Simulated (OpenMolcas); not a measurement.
# CH3OS (SMILES C[S]=O) in OpenMolcas

Aim: a short trajectory of CH3OS.

Program for the calculation: OpenMolcas 26.06.

### 1 Starting point

The species is CH3OS (6 atoms), typed as a doublet with charge 0. As SMILES, `C[S]=O`. Geometry: relaxed at GFN2-xTB. The run starts from this shape.

Bond lengths: C1–S2 1.833 Å, S2–O3 1.473 Å, C1–H4 1.084 Å, C1–H5 1.085 Å, C1–H6 1.086 Å. Angles: C1–S2–O3 106.0°, S2–C1–H4 107.6°, S2–C1–H5 109.0°, S2–C1–H6 109.0°, H4–C1–H5 110.7°, H4–C1–H6 110.7°, H5–C1–H6 109.7°.

### 2 The input as written

The input, job.input:

```
&GATEWAY
  XBAS
  C.def2-SVP
  S.def2-SVP
  O.def2-SVP
  H.def2-SVP
  End of Basis
  ZMAT
  C1
  S2 1 1.832735
  O3 2 1.473054 1 105.98252
  H4 1 1.0837 2 107.58115 3 179.95397
  H5 1 1.085493 4 110.737 2 -119.04946
  H6 1 1.085507 4 110.74302 5 -121.8824
  End of ZMAT
>>> EXPORT MOLCAS_MAXITER=10
>>> Do While

&SEWARD

&SCF
  UHF
  SPIN
  2
  ITERATIONS
  96
  CORE
  NODIIS
  NODAMP
  PRORBITALS
  1 1

&ALASKA

&DYNAMIX
  VELVER
  DT
  10
  VELO
  0
  THER
  0
>>> EndDo
```

Command:

```bash
$ export MOLCAS_MEM=1860
$ pymolcas job.input > job.log
```

Log:

```text
--- Start Module: gateway ---

                                              &GATEWAY

                       available to each process: 1.9 GB of memory, 1 thread

++    Symmetry information:
      ---------------------

                    Character Table for C1

                             E
                    a        1  x, y, xy, Rz, z, xz, Ry, yz, Rx, I
--

++    Basis set information:
      ----------------------

      Basis set label: C.DEF2-SVP.....

      Electronic valence basis set:
      ------------------
      Associated Effective Charge   6.000000 au
      Associated Actual Charge      6.000000 au
      Nuclear Model: Point charge

      Shell  nPrim  nBasis  Cartesian Spherical Contaminant
         s       7       3        X
         p       4       2        X
         d       1       1                 X

      Basis set label: S.DEF2-SVP.....

      Electronic valence basis set:
      ------------------
      Associated Effective Charge  16.000000 au
      Associated Actual Charge     16.000000 au
      Nuclear Model: Point charge

      Shell  nPrim  nBasis  Cartesian Spherical Contaminant
         s      10       4        X
         p       7       3        X
         d       1       1                 X

      Basis set label: O.DEF2-SVP.....

[... 127 lines left out ...]
      Nuclear repulsion energy =  107.63766218
[... 35 lines left out ...]
++ Convergence information
                               UHF SCF        iterations: Energy and convergence statistics
[... 9 lines left out ...]
       No convergence after  95 Iterations
[... 4 lines left out ...]
 *                                             SCF/KS-DFT Program, Final results                                             *
 *                                                       Final Results                                                       *
[... 81 lines left out ...]
      Title: Natural orbitals
[... 20 lines left out ...]
          Energy            2.4135   -0.6986   -0.1683    0.4301    1.9393    3.8851    0.0132   -0.7111   -0.2671    2.5096
          Occ. No.          0.0000    0.0000    0.0000    0.0000    0.0000    0.0000    0.0000    0.0000    0.0000    0.0000

          Orbital           51        52        53        54        55        56        57        58        59        60
          Energy            4.5557    3.3594   -0.4456    3.5255    4.4600    5.1821    3.9955    4.0769    4.8304    4.5234
          Occ. No.          0.0000    0.0000    0.0000    0.0000    0.0000    0.0000    0.0000    0.0000    0.0000    0.0000

          Orbital           61
          Energy            4.9900
          Occ. No.          0.0000

--

++    Molecular properties:
      ---------------------

      Charge (e):
                      =   -0.0000
      Dipole Moment (debye):
      Origin of the operator (angstrom)=    0.3596    0.0000    1.4820
                   X= -4.6046E+01               Y=  1.5905E-03               Z= -9.2807E+01           Total=  1.0360E+02
      Quadrupole Moment (debye*angstrom):
      Origin of the operator (angstrom)=    0.3596    0.0000    1.4820
                  XX= -3.4068E+01              XY= -3.8754E-04              XZ= -7.3487E+00              YY= -1.0796E+01
                  YZ=  3.4889E-05              ZZ=  3.7921E+01
      In traceless form (debye*angstrom)
                  XX= -4.7630E+01              XY= -5.8131E-04              XZ= -1.1023E+01              YY= -1.2723E+01
                  YZ=  5.2334E-05              ZZ=  6.0354E+01
--

--- Stop Module: scf /rc=_RC_NOT_CONVERGED_ ---
--- Module scf spent 7 seconds ---

>>> END DO

.#######################.
.# Convergence problem #.
.#######################.

    Timing: Wall=8.17 User=6.75 System=1.41
```

It took 8.4 s on 1 thread of Arm Neoverse V2, shared host; peak memory 0.4 GiB.

### 3 What went wrong

No converged result was reached.

The cause is that the convergence aids are set badly. The sound input differs in these keys, not all of which need be the cause: solver default in place of NoDIIS NoDamp; starting guess default in place of core.
